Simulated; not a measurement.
Energy needed to pull apart C2H2FN (SMILES NC#CF), closed shell, into free ground-state atoms, from the structure below (displaced at random from a GFN2-xTB minimum); no zero-point or spin–orbit terms; open-shell atoms are treated unrestricted, in their ground-state multiplicity.

| atom | x (Å) | y (Å) | z (Å) |
| --- | --- | --- | --- |
| N1 | -0.2985 | 1.1541 | -0.2122 |
| C2 | -0.0774 | -0.1975 | -0.2640 |
| C3 | 0.2917 | -1.2845 | 0.2005 |
| F4 | 0.4465 | -2.7183 | 0.1591 |
| H5 | 0.4287 | 1.6553 | -0.4991 |
| H6 | -0.8817 | 1.4340 | 0.4479 |

Basis: def2-TZVPP; cores frozen in the correlated methods.

| method | atomization energy (kJ/mol) |
| --- | --- |
| PBE-D4 | 2414 |
| revPBE-D4 | 2322 |
| r2SCAN-D4 | 2272 |
| PBE0-D4 | 2290 |
| wB97X-V | 2261 |
| wB97M-V | 2275 |
| HF | 1371 |
| MP2 | ? |
| CCSD | ? |
| CCSD(T) | 2181 |

Problem. What does CCSD give? (To be estimated.)

Solution. By the calculation: 2113 kJ/mol, which is about 68 kJ/mol less than CCSD(T)/def2-TZVPP.

Problem. What does MP2 give? (To be estimated.)

Solution. Computed: 2270 kJ/mol, which is about 89 kJ/mol more than CCSD(T)/def2-TZVPP.

In triple zeta the MP2 and coupled-cluster atomization energies are still short of their basis limit by a few kcal/mol a bond, whereas those of the functionals are nearly converged, so these differences are not deviations from converged CCSD(T).

T1 diagnostic: at most 0.016. The restricted Hartree–Fock reference is unstable towards an unrestricted one here.

For scale, one of the runs: CCSD(T)/def2-TZVPP forces, 152 basis functions (an equivalent command: `dft run in.yaml --threads 4`). The run took 76 s on 4 CPU threads (shared host), with 2 GiB of host memory at its peak.
